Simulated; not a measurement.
Input (RI-MP2/def2-QZVPP): A basis named .json is the Basis Set Exchange file of that set.

Input:
```yaml
crystal:
  periodic: [false, false, false]
  atoms:
    - {symbol: C, position_ang: [-0.01423719, -0.06952151, -1.23419539]}
    - {symbol: Si, position_ang: [0.00834037, 0.17010305, 0.73186645]}
    - {symbol: H, position_ang: [-0.01728263, -1.11287275, -1.56859470]}
    - {symbol: H, position_ang: [-0.89893486, 0.41944684, -1.65979309]}
    - {symbol: H, position_ang: [0.85959133, 0.42084071, -1.68015728]}
    - {symbol: H, position_ang: [-1.11421076, -0.84675739, 1.04684283]}
    - {symbol: H, position_ang: [1.13949487, -0.84497103, 1.02074434]}
basis:
  gaussian:
    orbitals: def2-QZVPP.json
    fitting: {mean_field: def2-universal-jkfit, correlation: def2-QZVPP-RIFIT.json}
total_charge: -1
magnetization: {spin_polarized: false}
correlation: {method: mp2, electrons: outside_noble_gas}
```

Output:

```
Functional definition: HF
integrals: 0.24 GiB planned
293 factors; integrals over basis functions are off by at most 2.9e0 eV
mean field: 0.58 GiB planned
mean field evaluation 1: about -8970.5709 eV, gradient 1.5e1 eV
mean field evaluation 2: about -8971.5746 eV, gradient 4.2e0 eV
mean field evaluation 4: about -8971.6915 eV, gradient 2.7e-1 eV
mean field -8971.69236180 eV, -329.7036130646 hartree, gradient 1.6e-6 eV, S^2 0.000000; 0 other end points of the search recorded, 0 dependent functions left out
6 core orbitals not correlated
588 factors; their error is unknown
reference -8971.69236180 eV, -329.7036130646 hartree; 7, 7 occupied and 264, 264 virtual orbitals, 588 factors
second order -9.51543626 eV of doubles, -0.00000000 eV of singles
Total energy: -8981.20779806 eV, -330.0532988974 hartree
```
